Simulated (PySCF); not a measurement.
Predicted microwave data (PBE0-D3(BJ)/def2-SVP geometry optimisation, gas phase (PySCF)) for one isomer of C4H2Cl2:

| Quantity | Value |
| --- | --- |
| Rotational constants | A = 4340, B = 1256, C = 974.1 MHz |
| Dipole components | \|μa\| = 2.43 D, \|μb\| = 2.05 D, \|μc\| = 0.00 D |
| Inertial defect | 0.00 u·Å² |
| κ | -0.83 |

Question: Which structure is it? (One computed conformer of each.)
A. `Cl/C=C1C=C/1Cl`
B. `C=C1C(Cl)=C1Cl`
C. `ClC(Cl)=C1C=C1`

Answer: A. It is Cl/C=C1C=C/1Cl, an asymmetric top, point group Cs. The candidates at the same level (rigid rotor, commonest isotopes):

```json
{"SMILES": "ClC(Cl)=C1C=C1", "A (MHz)": "3033", "B (MHz)": "1953", "C (MHz)": "1188", "μa (D)": "3.99", "μb (D)": "0.00", "μc (D)": "0.00", "Δ (u·Å²)": "0.00", "point group": "C2v", "rotor": "asymmetric top"}
{"SMILES": "Cl/C=C1C=C/1Cl", "A (MHz)": "4340", "B (MHz)": "1256", "C (MHz)": "974.1", "μa (D)": "2.43", "μb (D)": "2.05", "μc (D)": "0.00", "Δ (u·Å²)": "0.00", "point group": "Cs", "rotor": "asymmetric top"}
{"SMILES": "C=C1C(Cl)=C1Cl", "A (MHz)": "2927", "B (MHz)": "1570", "C (MHz)": "1022", "μa (D)": "0.00", "μb (D)": "0.93", "μc (D)": "0.00", "Δ (u·Å²)": "0.00", "point group": "C2v", "rotor": "asymmetric top"}
```

`C=C1C(Cl)=C1Cl` has A 33 % too low; `ClC(Cl)=C1C=C1` has B 56 % too high. In the right answer the mirror of this Cs structure is the ab plane, so μc vanishes by symmetry. No structure here is proved a minimum.

Run times: 3 timed runs behind this (PBE0-D3(BJ)/def2-SVP geometry optimisation; inputs of 8 atoms) took 34 to 48 s of wall time each, on one thread of Arm Neoverse V1 or Intel Xeon Platinum 8488C (where recorded). Some hosts were shared, so the times are rough.
